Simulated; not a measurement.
**What a proton shuttle does**

CH₂OS₂ ([OH][C]([S])[SH]) → CH₂OS₂ ([O][C]([SH])[SH]) (links in brackets), a 1,3-hydrogen shift, has a barrier of 28.69 kcal/mol above its start structure and a step energy of -3.60 kcal/mol. One HF is now added to the ring of the saddle, taking the hydrogen and handing on one of its own. Gas-phase electronic energies, without zero-point energy, by CCSD(T) at an estimated basis limit (MP2 extrapolated from triple and quadruple zeta, plus CCSD(T) − MP2 in triple zeta); the program, def2-TZVPP and QZVPP, frozen cores, on PBE0-D4/def2-TZVP structures. Extrapolation: Hartree–Fock as exp(−7.88 √X), correlation as X^−2.97. Each barrier counts from its own start structure, which holds all the molecules, is reached by relaxing down from the saddle and may not be the deepest complex; no counterpoise correction.

(1) What are the barrier and the step energy with the shuttle? (An estimate is asked for; the value comes from the calculation.)

T1 diagnostic: at most 0.019.

For scale, one of the runs: CCSD(T)/def2-TZVPP, 219 basis functions (an equivalent command: `dft run in.yaml --threads 4`). Hardware: 4 CPU threads, shared host. Wall time 110 s; peak host memory 3.4 GiB.

Answers

(1) Computed: Barrier 11.20 kcal/mol, 17.49 kcal/mol lower than without; step energy -2.82 kcal/mol, both from the start structure. Counted from all the molecules apart, the saddle lies at 1.42 kcal/mol with the shuttle and at 28.69 kcal/mol without; the shuttle binds to the reactant by 9.78 kcal/mol. At the saddle the angle at each passing proton is O–H···S 111° without the shuttle, against O–H···F 162° and F–H···S 153° with it. Bringing in the extra molecule costs entropy, which these electronic energies leave out.
